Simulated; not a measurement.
Job for the program: U-r2SCAN/cc-pVTZ on CH3F (SMILES CF), a point of a bond scan (R = 4.446 Å).

Input:
```yaml
crystal:
  periodic: [false, false, false]
  atoms:
    - {symbol: C, position_ang: [-0.62647795, 0.09105665, 0.06073865]}
    - {symbol: F, position_ang: [3.75281901, -0.54546073, -0.36384545]}
    - {symbol: H, position_ang: [-0.90565264, -0.06687285, 1.10338236]}
    - {symbol: H, position_ang: [-0.86462950, 1.11200549, -0.24081309]}
    - {symbol: H, position_ang: [-1.14932132, -0.62077725, -0.57950621]}
basis:
  gaussian:
    orbitals: cc-pVTZ
hamiltonian:
  xc: {name: r2SCAN}
magnetization: {spin_polarized: true, initial_magnetization: 0}
```

Output:

```
Functional definition: r2SCAN
[...]
integrals: 0.01 GiB planned
490 factors; their error is unknown
mean field: 0.24 GiB planned
mean field evaluation 1: about -3786.8554 eV, gradient 4.0e1 eV
mean field evaluation 2: about -3412.7155 eV, gradient 1.2e2 eV
mean field evaluation 4: about -3794.3808 eV, gradient 1.5e1 eV
mean field evaluation 8: about -3794.3808 eV, gradient 1.5e1 eV
mean field evaluation 16: about -3797.1207 eV, gradient 4.2e-2 eV
mean field evaluation 32: about -3778.5430 eV, gradient 5.4e1 eV
mean field evaluation 64: about -3797.0912 eV, gradient 8.5e-2 eV
mean field evaluation 96: about -3797.1213 eV, gradient 2.2e-1 eV
mean field evaluation 128: about -3796.8825 eV, gradient 5.5e0 eV
mean field -3797.12190059 eV, -139.5416560649 hartree, gradient 9.5e-6 eV, S^2 0.911717; 5 other end points of the search recorded, 0 dependent functions left out
reference -3797.12190912 eV, -139.5416563785 hartree; 9, 9 occupied and 93, 93 virtual orbitals, 490 factors
Total energy: -3797.12190912 eV, -139.5416563785 hartree
```

The calculation finished and met its thresholds. Its determinant has ⟨S²⟩ = 0.91, a mixture of spin states.

Cost: about 50 core-seconds (a rough figure).
